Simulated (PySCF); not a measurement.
Isomers of C5H11P.

All values: CAM-B3LYP/def2-SVPD (PySCF) at GFN2-xTB geometries, gas phase, one conformer each. Core orbitals are frozen in the response; Δα² is half the sum of the squared differences of the principal polarisabilities.

Question: Rank by mean static polarisability, highest first.
A. `[CH2:1]=[CH:2][CH2:3][PH:4][CH2:5][CH3:6]` with C1–C2–C3–P4 -109°, C2–C3–P4–C5 165°, C3–P4–C5–C6 -169°
B. `[CH2:1]1[CH2:2][CH2:3][PH:4][CH2:5][CH2:6]1` with C6–C1–C2–C3 64°, C1–C2–C3–P4 -61°, C2–C3–P4–C5 50°, C3–P4–C5–C6 -50° (phosphorinane)
C. `[CH2:1]=[P:2][C@H:3]([CH3:4])[CH2:5][CH3:6]` with C1–P2–C3–C4 -88°, P2–C3–C5–C6 -66°

Answer: A (13.23 Å³), C (12.93 Å³), B (12.05 Å³).

Question: Rank by polarisability anisotropy Δα, lowest first.
A. `[CH2:1]=[CH:2][P:3]([CH3:4])[CH2:5][CH3:6]` with C1–C2–P3–C4 -135°, C2–P3–C5–C6 -74°
B. `[CH2:1]1[CH2:2][CH2:3][PH:4][CH2:5][CH2:6]1` with C6–C1–C2–C3 64°, C1–C2–C3–P4 -61°, C2–C3–P4–C5 50°, C3–P4–C5–C6 -50°
C. `[H]/[P:3]=[C:2](/[CH3:1])[CH:4]([CH3:5])[CH3:6]` with C1–C2–C4–C5 -77°
D. `[CH2:1]=[P:2][C@H:3]([CH3:4])[CH2:5][CH3:6]` with C1–P2–C3–C4 -88°, P2–C3–C5–C6 -66°
E. `[CH2:1]=[CH:2][CH2:3][PH:4][CH2:5][CH3:6]` with C1–C2–C3–P4 -109°, C2–C3–P4–C5 165°, C3–P4–C5–C6 -169°

Answer: B (2.13 Å³), A (3.46 Å³), D (3.75 Å³), C (4.63 Å³), E (5.72 Å³).

All values together:

| SMILES | μ (D) | HOMO (eV) | LUMO (eV) | α (Å³) | Δα (Å³) |
| --- | --- | --- | --- | --- | --- |
| C=P1(CC)CC1 | 3.00 | -6.51 | 1.13 | 13.16 | 3.85 |
| C1CCPCC1 | 1.50 | -7.90 | 1.41 | 12.05 | 2.13 |
| [H]/P=C(/C)C(C)C | 1.87 | -8.05 | -0.15 | 13.09 | 4.63 |
| C=P[C@H](C)CC | 1.27 | -8.57 | -0.33 | 12.93 | 3.75 |
| C=CCPCC | 1.27 | -8.11 | 1.21 | 13.23 | 5.72 |
| C=CP(C)CC | 1.17 | -7.94 | 0.92 | 13.12 | 3.46 |

Conformers: `[CH2:1]=[P:2]1([CH2:3][CH3:4])[CH2:5][CH2:6]1` with C1–P2–C3–C4 -106°; `[CH2:1]1[CH2:2][CH2:3][PH:4][CH2:5][CH2:6]1` with C6–C1–C2–C3 64°, C1–C2–C3–P4 -61°, C2–C3–P4–C5 50°, C3–P4–C5–C6 -50°; `[H]/[P:3]=[C:2](/[CH3:1])[CH:4]([CH3:5])[CH3:6]` with C1–C2–C4–C5 -77°; `[CH2:1]=[P:2][C@H:3]([CH3:4])[CH2:5][CH3:6]` with C1–P2–C3–C4 -88°, P2–C3–C5–C6 -66°; `[CH2:1]=[CH:2][CH2:3][PH:4][CH2:5][CH3:6]` with C1–C2–C3–P4 -109°, C2–C3–P4–C5 165°, C3–P4–C5–C6 -169°; `[CH2:1]=[CH:2][P:3]([CH3:4])[CH2:5][CH3:6]` with C1–C2–P3–C4 -135°, C2–P3–C5–C6 -74°.

Run times: 6 timed runs behind this (TDDFT CAM-B3LYP/def2-SVPD; inputs of 17 atoms) needed 38 to 91 s of wall time each (median 56 s), on one thread of Arm Neoverse V1 or Arm Neoverse V2 (where recorded). Some hosts were shared, so the times are rough.
